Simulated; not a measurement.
hcp Zr, treated with HSE06 (plane waves, PAW).

Settings: plane-wave cutoff 500 eV, 2×2×3 k mesh (along the axes of the cell as run), Fermi–Dirac smearing 0.1 eV, cell of 64 sites, scalar-relativistic PAW data made under PBE.

**Question.** Estimate the vacancy formation energy and vacancy formation energy before relaxation that the calculation returns.

**Answer.** 
- vacancy formation energy = 2.59 eV
- vacancy formation energy before relaxation = 2.65 eV

Note: the k mesh is coarse; hybrids on metals are sensitive to the k mesh and can open a false gap; energies are extrapolated to zero smearing, and mesh and cell size move such values by some hundredths of an eV or more.

The computed numbers hold no vibrational or temperature effects.
